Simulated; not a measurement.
Born–Oppenheimer molecular dynamics of C5H9N (15 atoms, charge 0, multiplicity 1). It starts from a relaxed structure.

Level of theory: RKS PBE0-D4/STO-3G.

| Quantity | Value |
| --- | --- |
| ensemble | NVT, Nosé–Hoover chain |
| time step | 0.5 fs |
| steps asked | 243 |
| set temperature | 700 K |
| thermostat | time constant 100 fs, chain length 3 (defaults) |
| seed | 363234 |

Frames 2.5 fs apart, positions in Å, forces in eV/Å.

Velocities at 40.0 fs (Å/ps):

```
C 1.27 2.15 -3.59
C 0.55 -1.62 2.10
N -0.03 0.26 -4.13
C -0.48 -1.72 1.75
C -9.71 1.46 9.02
C 0.51 3.51 0.01
H -20.71 -2.81 17.17
H 5.07 -12.32 -5.39
H 12.39 -29.63 -5.71
H 0.39 0.56 -12.39
H 25.02 24.60 18.46
H 35.36 18.53 -46.01
H 11.93 -38.26 -8.07
H 35.16 -6.93 -2.23
H -10.44 -2.42 -9.09
```

```xyz
15
Properties=species:S:1:pos:R:3:forces:R:3 time_fs=40.0 energy_less_start_eV=0.520 T=419
C -1.813 -1.373 1.133 0.47 0.15 -0.45
C -0.956 -0.955 0.390 0.23 -0.15 -0.73
N -0.035 -0.388 -0.564 -1.57 -1.53 0.29
C 0.906 -1.393 -1.197 0.69 1.66 1.44
C 0.630 0.753 0.052 1.09 3.12 -1.02
C -0.380 1.847 0.525 1.23 1.13 0.02
H -2.584 -1.763 1.783 0.23 0.12 -0.13
H 0.287 -2.117 -1.665 -0.80 -1.26 -1.07
H 1.511 -1.893 -0.414 0.23 0.01 -0.26
H 1.569 -0.860 -1.923 -0.52 -0.40 0.42
H 1.237 1.324 -0.735 -0.49 -1.46 0.74
H 1.334 0.478 0.850 0.10 -0.11 0.40
H -1.406 1.738 0.255 -1.17 -1.00 -0.55
H -0.355 2.027 1.589 0.12 -0.25 0.85
H -0.090 2.803 0.068 0.15 -0.04 0.04
15
Properties=species:S:1:pos:R:3:forces:R:3 time_fs=42.5 energy_less_start_eV=0.631 T=357
C -1.811 -1.369 1.125 -1.49 -0.78 1.28
C -0.953 -0.959 0.393 0.96 0.22 -1.48
N -0.038 -0.390 -0.574 -1.28 -1.20 0.86
C 0.907 -1.395 -1.189 -0.04 -0.77 0.27
C 0.610 0.764 0.070 2.95 2.68 -2.16
C -0.376 1.858 0.526 -0.02 -0.12 0.60
H -2.611 -1.758 1.807 1.38 0.65 -1.12
H 0.285 -2.171 -1.701 0.34 0.59 0.12
H 1.542 -1.958 -0.441 -0.33 0.77 -0.51
H 1.552 -0.872 -1.937 -0.38 -0.28 0.51
H 1.274 1.337 -0.669 -1.15 -1.34 -0.11
H 1.424 0.514 0.761 -0.53 -0.57 1.35
H -1.406 1.619 0.226 0.10 -0.13 0.37
H -0.270 2.005 1.606 -0.56 0.00 0.12
H -0.112 2.799 0.044 0.05 0.27 -0.10
15
Properties=species:S:1:pos:R:3:forces:R:3 time_fs=45.0 energy_less_start_eV=0.831 T=243
C -1.815 -1.367 1.122 0.95 0.41 -0.77
C -0.946 -0.962 0.389 0.01 -0.24 -0.69
N -0.047 -0.398 -0.579 -0.65 -0.45 1.32
C 0.907 -1.400 -1.181 -1.38 -1.81 -0.53
C 0.604 0.789 0.079 3.12 -0.35 -0.47
C -0.372 1.868 0.529 -1.09 -0.93 0.91
H -2.571 -1.720 1.777 -0.44 -0.24 0.42
H 0.297 -2.197 -1.734 0.62 1.29 0.77
H 1.558 -1.982 -0.494 -0.07 0.59 0.29
H 1.517 -0.898 -1.925 0.43 0.46 -0.30
H 1.253 1.280 -0.617 0.24 0.38 -2.30
H 1.478 0.521 0.746 -1.75 -0.39 0.97
H -1.402 1.492 0.216 1.22 0.99 0.99
H -0.216 1.983 1.630 -0.99 0.24 -0.73
H -0.133 2.808 0.017 -0.23 0.04 0.12
15
Properties=species:S:1:pos:R:3:forces:R:3 time_fs=47.5 energy_less_start_eV=0.642 T=357
C -1.814 -1.363 1.115 1.95 0.86 -1.60
C -0.939 -0.967 0.381 -0.72 -0.56 -0.02
N -0.058 -0.407 -0.579 0.07 0.27 1.42
C 0.901 -1.413 -1.174 -0.42 0.57 -0.65
C 0.613 0.812 0.084 2.65 -1.56 -1.25
C -0.372 1.874 0.536 0.09 -0.65 0.16
H -2.553 -1.695 1.768 -1.20 -0.60 1.09
H 0.338 -2.157 -1.730 -0.71 -0.36 -0.15
H 1.571 -1.973 -0.529 0.38 0.05 1.05
H 1.501 -0.900 -1.926 0.35 0.46 -0.12
H 1.239 1.234 -0.686 0.33 0.44 -1.37
H 1.437 0.504 0.788 -1.32 -0.03 0.48
H -1.339 1.418 0.261 -0.25 0.97 0.54
H -0.219 1.975 1.619 -0.77 0.48 -0.01
H -0.166 2.819 -0.003 -0.43 -0.34 0.42
15
Properties=species:S:1:pos:R:3:forces:R:3 time_fs=50.0 energy_less_start_eV=0.579 T=401
C -1.805 -1.357 1.102 -1.36 -0.63 1.35
C -0.935 -0.974 0.372 -0.18 -0.23 -0.35
N -0.070 -0.416 -0.574 0.82 0.79 1.04
C 0.893 -1.423 -1.170 1.27 1.96 -0.30
C 0.636 0.829 0.082 1.49 -1.07 -3.81
C -0.372 1.877 0.545 1.32 -0.42 -0.33
H -2.589 -1.698 1.810 1.06 0.39 -0.94
H 0.341 -2.136 -1.732 -1.16 -1.28 -0.59
H 1.601 -1.957 -0.509 -0.28 0.24 0.44
H 1.504 -0.878 -1.931 -0.24 -0.11 0.57
H 1.239 1.212 -0.826 -0.57 -0.38 1.77
H 1.323 0.484 0.862 0.30 0.01 0.33
H -1.293 1.396 0.336 -2.01 0.14 -0.23
H -0.266 1.995 1.608 -0.13 0.54 0.87
H -0.224 2.814 -0.001 -0.33 0.05 0.17
15
Properties=species:S:1:pos:R:3:forces:R:3 time_fs=52.5 energy_less_start_eV=0.593 T=397
C -1.802 -1.352 1.095 -1.45 -0.69 1.46
C -0.932 -0.982 0.363 -0.31 -0.14 -0.04
N -0.078 -0.421 -0.564 1.51 1.08 0.28
C 0.891 -1.425 -1.169 -0.02 0.12 -0.67
C 0.666 0.840 0.063 -0.79 -1.71 -1.80
C -0.367 1.878 0.552 -0.82 -1.15 0.31
H -2.575 -1.683 1.806 0.85 0.27 -0.79
H 0.287 -2.175 -1.758 0.60 0.50 0.87
H 1.614 -1.927 -0.463 -0.87 0.31 -0.31
H 1.497 -0.860 -1.908 -0.11 -0.16 0.21
H 1.215 1.172 -0.877 0.26 0.01 1.85
H 1.220 0.467 0.951 0.86 0.31 -0.75
H -1.345 1.392 0.402 -0.10 0.58 -0.25
H -0.321 2.045 1.638 0.46 0.18 -0.18
H -0.301 2.812 0.010 -0.08 0.47 -0.21
15
Properties=species:S:1:pos:R:3:forces:R:3 time_fs=55.0 energy_less_start_eV=0.887 T=228
C -1.805 -1.351 1.093 1.36 0.47 -1.10
C -0.931 -0.991 0.353 -0.98 -0.20 0.75
N -0.079 -0.422 -0.552 1.87 1.15 -0.52
C 0.888 -1.425 -1.170 -1.33 -0.09 -0.12
C 0.692 0.842 0.036 -3.73 -2.76 3.00
C -0.366 1.873 0.561 -2.36 -0.10 0.14
H -2.523 -1.658 1.768 -1.51 -0.75 1.37
H 0.261 -2.193 -1.740 1.08 0.87 0.97
H 1.581 -1.881 -0.430 -0.38 -0.19 -0.17
H 1.485 -0.849 -1.874 0.37 0.09 -0.56
H 1.212 1.137 -0.833 2.03 1.08 -0.92
H 1.166 0.467 0.996 0.99 0.52 -1.66
H -1.407 1.419 0.453 1.44 0.55 -0.26
H -0.349 2.106 1.659 0.88 -0.32 -0.96
H -0.383 2.832 0.012 0.26 -0.33 0.04
15
Properties=species:S:1:pos:R:3:forces:R:3 time_fs=57.5 energy_less_start_eV=0.671 T=358
C -1.803 -1.348 1.088 -0.53 -0.39 0.60
C -0.934 -1.001 0.346 -0.20 0.40 0.26
N -0.073 -0.418 -0.543 1.68 1.02 -1.01
C 0.880 -1.425 -1.172 -0.13 2.29 0.82
C 0.700 0.831 0.021 -3.61 -1.19 1.38
C -0.375 1.868 0.570 -0.95 1.09 -1.08
H -2.538 -1.667 1.791 -0.26 -0.21 0.18
H 0.290 -2.170 -1.672 -0.40 -0.87 -0.55
H 1.527 -1.847 -0.406 0.44 -0.62 0.26
H 1.490 -0.837 -1.868 0.12 -0.31 -0.36
H 1.312 1.157 -0.821 0.64 0.47 0.18
H 1.173 0.495 0.954 1.39 -0.04 -0.39
H -1.398 1.473 0.490 0.19 -0.56 -0.30
H -0.326 2.150 1.632 0.97 -0.39 -0.06
H -0.449 2.834 0.015 0.66 -0.70 0.06
15
Properties=species:S:1:pos:R:3:forces:R:3 time_fs=60.0 energy_less_start_eV=0.686 T=357
C -1.804 -1.347 1.086 -2.39 -1.25 2.32
C -0.938 -1.009 0.341 0.50 0.97 -0.26
N -0.059 -0.409 -0.537 0.94 0.57 -1.10
C 0.871 -1.414 -1.170 0.95 2.01 1.17
C 0.691 0.815 0.013 -1.06 1.02 -0.72
C -0.389 1.868 0.574 1.34 0.43 -1.36
H -2.571 -1.690 1.825 1.26 0.48 -1.29
H 0.301 -2.191 -1.630 -0.72 -0.91 -0.84
H 1.495 -1.844 -0.370 0.41 -0.29 -0.22
H 1.503 -0.842 -1.882 -0.22 -0.62 0.06
H 1.446 1.203 -0.799 -1.95 -0.62 1.54
H 1.260 0.521 0.887 0.93 -0.42 0.62
H -1.380 1.496 0.510 -1.35 -1.33 -0.04
H -0.247 2.172 1.601 0.64 -0.27 0.69
H -0.478 2.801 0.018 0.74 0.22 -0.57
15
Properties=species:S:1:pos:R:3:forces:R:3 time_fs=62.5 energy_less_start_eV=0.599 T=413
C -1.815 -1.351 1.093 0.54 -0.03 -0.41
C -0.941 -1.013 0.334 -0.52 0.76 0.64
N -0.042 -0.398 -0.537 -0.12 -0.04 -0.89
C 0.865 -1.395 -1.162 0.10 -1.66 0.46
C 0.677 0.802 0.003 1.12 1.31 1.87
C -0.397 1.869 0.571 0.76 -0.99 -0.29
H -2.543 -1.690 1.798 -0.22 -0.17 0.13
H 0.277 -2.254 -1.630 0.62 1.42 0.36
H 1.486 -1.859 -0.349 0.11 0.20 -0.76
H 1.506 -0.881 -1.896 -0.01 -0.20 -0.08
H 1.478 1.219 -0.700 -1.97 -0.35 -0.19
H 1.393 0.526 0.846 -1.21 -0.16 -0.24
H -1.422 1.450 0.528 0.59 -0.22 0.38
H -0.132 2.177 1.601 -0.22 -0.40 -0.32
H -0.465 2.778 -0.010 0.45 0.52 -0.68
15
Properties=species:S:1:pos:R:3:forces:R:3 time_fs=65.0 energy_less_start_eV=0.864 T=263
C -1.823 -1.355 1.099 2.53 0.86 -2.29
C -0.945 -1.012 0.331 -0.87 0.71 0.98
N -0.025 -0.387 -0.540 -1.32 -0.59 -0.47
C 0.861 -1.382 -1.152 0.39 -2.38 -0.19
C 0.667 0.796 0.002 0.04 0.41 4.22
C -0.401 1.866 0.567 0.89 -0.86 -0.29
H -2.529 -1.701 1.777 -1.33 -0.69 1.19
H 0.281 -2.245 -1.615 0.36 1.35 0.38
H 1.486 -1.863 -0.367 0.28 0.19 -0.32
H 1.507 -0.933 -1.915 0.07 0.22 -0.12
H 1.404 1.221 -0.619 0.35 1.06 -3.02
H 1.463 0.519 0.797 -1.99 -0.17 0.03
H -1.435 1.388 0.568 1.52 0.73 0.37
H -0.028 2.159 1.586 -0.93 -0.20 -0.78
H -0.425 2.779 -0.073 0.02 -0.62 0.30
15
Properties=species:S:1:pos:R:3:forces:R:3 time_fs=67.5 energy_less_start_eV=0.605 T=420
C -1.821 -1.357 1.096 -0.48 -0.57 0.48
C -0.954 -1.008 0.332 0.38 1.17 -0.14
N -0.013 -0.379 -0.545 -2.34 -0.99 0.04
C 0.859 -1.380 -1.143 2.06 0.05 -0.31
C 0.657 0.793 0.021 0.27 1.53 0.82
C -0.400 1.859 0.561 2.44 -0.56 -0.92
H -2.574 -1.743 1.809 0.86 0.44 -0.90
H 0.300 -2.168 -1.583 -1.29 -1.12 -0.73
H 1.504 -1.859 -0.403 0.57 -0.14 0.43
H 1.510 -0.974 -1.938 -0.21 0.36 0.23
H 1.332 1.272 -0.692 -0.42 0.08 -1.29
H 1.425 0.502 0.754 -0.45 -0.26 1.15
H -1.371 1.363 0.629 -0.22 0.33 0.18
H 0.025 2.132 1.532 -0.75 0.46 0.31
H -0.384 2.747 -0.122 -0.44 -0.79 0.67
```

Of the whole run (122 fs, mean temperature of the second half 446 K): The conserved energy stayed within 0.56 meV per atom of its start (net change 0.42 meV per atom), so the integration is sound. The mean temperature of the second half is 36 % below the set value. A run of 0.12 ps of so small a system gives no equilibrium averages. Limits of this set-up: minimal basis.

Time of the run: 11 min on 1 thread of Intel(R) Xeon(R) Platinum 8259CL CPU @ 2.50GHz (Skylake/Cascade Lake), with other jobs on the host, peak memory 0.12 GiB.
